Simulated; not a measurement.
Input file for the program: U-B3LYP/cc-pVTZ on CF, 2S+1 = 2, a point of a bond scan (R = 4.081 Å).

Input:
```yaml
crystal:
  periodic: [false, false, false]
  atoms:
    - {symbol: C, position_ang: [-0.00000000, -0.00000000, -0.76527781]}
    - {symbol: F, position_ang: [0.00000000, 0.00000000, 3.31620385]}
basis:
  gaussian:
    orbitals: cc-pVTZ
hamiltonian:
  xc: {name: B3LYP}
magnetization: {spin_polarized: true, initial_magnetization: 1}
```

It printed:

```
WARN dft: RAYON_NUM_THREADS=1 ignored (pool sized by the plan → 1); use --threads N
Functional definition: B3LYP
integrals: 0.00 GiB planned
310 factors; their error is unknown
mean field: 0.11 GiB planned
mean field evaluation 1: about -3734.5312 eV, gradient 3.9e1 eV
mean field evaluation 2: about -3313.1834 eV, gradient 1.6e2 eV
mean field evaluation 4: about -3458.8915 eV, gradient 1.4e2 eV
mean field evaluation 8: about -3739.1027 eV, gradient 1.3e1 eV
mean field evaluation 16: about -3744.9354 eV, gradient 6.5e-6 eV
mean field evaluation 32: about -3737.2272 eV, gradient 3.0e1 eV
mean field evaluation 64: about -3744.5825 eV, gradient 3.6e-2 eV
mean field evaluation 96: about -3744.9354 eV, gradient 2.0e-2 eV
mean field evaluation 128: about -3744.6990 eV, gradient 4.7e0 eV
mean field -3744.93540448 eV, -137.6238377064 hartree, gradient 6.5e-6 eV, S^2 1.675486; 8 other end points of the search recorded, 0 dependent functions left out
reference -3744.93557177 eV, -137.6238438539 hartree; 8, 7 occupied and 52, 53 virtual orbitals, 310 factors
Total energy: -3744.93557177 eV, -137.6238438539 hartree
```

Self-consistency was reached. Its determinant has ⟨S²⟩ = 1.68, a mixture of spin states.

Cost: around 6 core-seconds (rough).
